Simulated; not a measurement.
C4H7FO, SMILES `FC1CCOC1`, relaxed with RKS PBE-D4/def2-SVP from a rough embedded geometry. The force threshold is 0.03 eV/Å; the program also tests the step.

Charge 0, multiplicity 1.

Start:

```xyz
13

F    -1.752    0.698    1.221
C    -0.866    0.551    0.194
C    -0.559   -0.872   -0.092
C     0.820   -0.809   -0.729
O     1.493    0.255   -0.041
C     0.509    1.060    0.601
H    -1.251    1.140   -0.672
H    -1.335   -1.313   -0.797
H    -0.572   -1.511    0.792
H     1.394   -1.753   -0.664
H     0.748   -0.545   -1.805
H     0.679    2.067    0.307
H     0.689    1.030    1.684
```

(1) By how much does the energy fall, and how many steps does the optimiser take? (An estimate is asked.)

(2) Which bonds change most? (An estimate is asked.)

(3) Give the relaxed structure. (Best estimate.)

Results:

(1) The calculation gave: 21.17 kJ/mol, in 4 steps.

(2) Computed: C6–H12 from 1.062 to 1.112 Å; C2–C3 from 1.484 to 1.529 Å; C3–H8 from 1.137 to 1.107 Å; F1–C2 from 1.364 to 1.386 Å.

(3) The calculation gave: 
```xyz
13

F    -1.771    0.720    1.234
C    -0.854    0.563    0.206
C    -0.579   -0.903   -0.130
C     0.811   -0.806   -0.755
O     1.492    0.224   -0.032
C     0.544    1.072    0.607
H    -1.248    1.110   -0.680
H    -1.341   -1.360   -0.790
H    -0.547   -1.470    0.824
H     1.398   -1.744   -0.674
H     0.745   -0.544   -1.840
H     0.716    2.131    0.313
H     0.634    1.005    1.717
```
